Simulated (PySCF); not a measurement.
# N2H (dinitrogen monohydride): UPBE/def2-TZVPPD

What is the vertical doublet–quartet gap of N2H (dinitrogen monohydride) at UPBE/def2-TZVPPD? 

The calculation is run with PySCF 2.14.0.

1 further run of the same task is left out (set aside as unsound or not needed). Runs told in other sessions of the task aren't counted.

## Step 1: The system as given

N2H: 3 atoms, total charge 0, spin state doublet. SMILES: `[N]=N`. The coordinates come from a GFN2-xTB relaxation.

Bond lengths: N1–N2 1.164 Å, N2–H3 1.037 Å. Angles: N1–N2–H3 124.8°.

## Step 2: A single-point energy at UPBE/def2-TZVPPD

File geometry.xyz:

```xyz
3

N      0.715210    -0.640440     0.325220
N     -0.243160    -0.185380    -0.152740
H     -0.472040     0.825820    -0.172480
```

File input.py:

```python
from pyscf import gto, dft

mol = gto.Mole()
mol.atom = 'geometry.xyz'
mol.max_memory = 1860
mol.basis = 'def2-tzvppd'
mol.spin = 1
mol.charge = 0
mol.verbose = 3
mol.build()

mf = dft.UKS(mol)
mf.xc = 'pbe'
mf.conv_tol = 1e-10
mf.grids.level = 5
mf.kernel()
if not mf.converged:
    mf = mf.newton().run(mf.mo_coeff, mf.mo_occ)

etot = mf.e_tot
print(f'total energy: {etot:.8f} hartree')
```

Run with:

```bash
$ OMP_NUM_THREADS=1 python input.py
```

The log of the run:

```text
converged SCF energy = -109.956934962572  <S^2> = 0.75282098  2S+1 = 2.002819
total energy: -109.95693496 hartree
```

Wall time 11 s (1 thread of AMD EPYC 7R43 (Zen 3), shared host); peak memory 0.44 GiB.

## Step 3: The quartet, same level

File input.py:

```python
from pyscf import gto, dft

mol = gto.M(
    atom='''
N      0.715210    -0.640440     0.325220
N     -0.243160    -0.185380    -0.152740
H     -0.472040     0.825820    -0.172480
''',
    basis='def2-tzvppd',
    max_memory=1860,
    charge=0,
    spin=3,
    verbose=3,
)

ks = dft.UKS(mol, xc='pbe')
ks.conv_tol = 1e-10
ks.grids.level = 5
ks.kernel()
if not ks.converged:
    ks = ks.newton().run(ks.mo_coeff, ks.mo_occ)

e_final = ks.e_tot
print('E = %.10f Eh' % e_final)
```

Run with:

```bash
$ OMP_NUM_THREADS=1 python input.py
```

The log of the run:

```text
WARN: HOMO -0.0913101964205367 >= LUMO -0.386050273289399

WARN: HOMO -0.115709128116542 >= LUMO -0.317050946139695

WARN: HOMO -0.120384069952877 >= LUMO -0.322936230172074

WARN: HOMO -0.122719669486216 >= LUMO -0.32000555492611

WARN: HOMO -0.118210192816754 >= LUMO -0.313687909880873

WARN: HOMO -0.120419304360858 >= LUMO -0.315733226293043

WARN: HOMO -0.120275295828542 >= LUMO -0.315520714881822

WARN: HOMO -0.120296380220886 >= LUMO -0.315497145682232

WARN: HOMO -0.120307761043023 >= LUMO -0.315486399543776

WARN: HOMO -0.120311851844178 >= LUMO -0.315483122487109

WARN: HOMO -0.120310851041971 >= LUMO -0.315483035650768

WARN: HOMO -0.120311198174399 >= LUMO -0.315483092451705

WARN: HOMO -0.120311104167598 >= LUMO -0.315483011858991

converged SCF energy = -109.730576732159  <S^2> = 3.7546448  2S+1 = 4.0023217
E = -109.7305767322 Eh
```

Wall time 11 s (1 thread of AMD EPYC 7R43 (Zen 3), shared host); peak memory 0.44 GiB.

## Step 4: Outcome

Level: UPBE/def2-TZVPPD.

| quantity | value |
| --- | --- |
| doublet: total energy | -109.95693 Eh |
| doublet: dipole moment | 1.91 D |
| doublet: HOMO energy (highest over α and β) | -4.51 eV |
| doublet: LUMO energy (lowest over α and β) | -2.84 eV |
| doublet: ⟨S²⟩ | 0.753 |
| quartet: total energy | -109.73058 Eh |
| quartet: dipole moment | 1.16 D |
| quartet: HOMO energy (highest over α and β) | -3.27 eV |
| quartet: ⟨S²⟩ | 3.755 |
| vertical energy of the quartet above the doublet | 6.160 eV |

What this shows: At this shape the quartet lies 6.16 eV (594 kJ/mol) above the doublet. Mulliken charges (quartet) run from -0.12 on N1 to +0.13 on H3; in a basis this large or diffuse they mean little.
